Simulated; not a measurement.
Input (B97M-V/def2-TZVPD):

Input:
```yaml
crystal:
  periodic: [false, false, false]
  atoms:
    - {symbol: C, position_ang: [-0.71022460, 0.07832482, 0.06152043]}
    - {symbol: C, position_ang: [0.71022460, -0.07832482, -0.06152043]}
    - {symbol: H, position_ang: [-1.28075570, -0.41847643, -0.79118062]}
    - {symbol: H, position_ang: [-1.08454656, 1.05197896, -0.39815009]}
    - {symbol: H, position_ang: [-1.16860170, -0.11789931, 1.02449045]}
    - {symbol: H, position_ang: [1.08454656, -1.05197896, 0.39815009]}
    - {symbol: H, position_ang: [1.28075570, 0.41847643, 0.79118062]}
    - {symbol: H, position_ang: [1.16860170, 0.11789931, -1.02449045]}
basis:
  gaussian:
    orbitals: def2-TZVPD
hamiltonian:
  xc: {name: B97M-V}
total_charge: 1
magnetization: {spin_polarized: true, initial_magnetization: 1}
output: {forces: true}
```

Output:

```
Functional definition: B97M-V
integrals: 0.03 GiB planned
654 factors; their error is unknown
mean field: 0.54 GiB planned
mean field evaluation 1: about -2149.4751 eV, gradient 5.1e1 eV
mean field evaluation 2: about -2132.4965 eV, gradient 6.8e1 eV
mean field evaluation 4: about -2161.4655 eV, gradient 1.7e0 eV
mean field evaluation 8: about -2161.4491 eV, gradient 4.1e-2 eV
mean field evaluation 16: about -2161.4491 eV, gradient 8.6e-5 eV
mean field -2161.44907471 eV, -79.4317884127 hartree, gradient 4.7e-5 eV, S^2 0.751967; 0 other end points of the search recorded, 0 dependent functions left out
the calculation of the forces begins
reference -2161.44912026 eV, -79.4317900866 hartree; 9, 8 occupied and 119, 120 virtual orbitals, 654 factors
Total energy: -2161.44912026 eV, -79.4317900866 hartree
Atom 0 at    -0.710225     0.078325     0.061520 Å, force     0.005497    -0.007875     0.026717 eV/Å
Atom 1 at     0.710225    -0.078325    -0.061520 Å, force    -0.005497     0.007875    -0.026717 eV/Å
Atom 2 at    -1.280756    -0.418476    -0.791181 Å, force     0.067041     0.109736     0.112464 eV/Å
Atom 3 at    -1.084547     1.051979    -0.398150 Å, force     0.030599    -0.163373     0.039466 eV/Å
Atom 4 at    -1.168602    -0.117899     1.024490 Å, force     0.069858     0.039282    -0.181840 eV/Å
Atom 5 at     1.084547    -1.051979     0.398150 Å, force    -0.030599     0.163373    -0.039466 eV/Å
Atom 6 at     1.280756     0.418476     0.791181 Å, force    -0.067041    -0.109736    -0.112464 eV/Å
Atom 7 at     1.168602     0.117899    -1.024490 Å, force    -0.069858    -0.039282     0.181840 eV/Å
Dipole moment:     0.000000    -0.000000    -0.000000 e Å
```
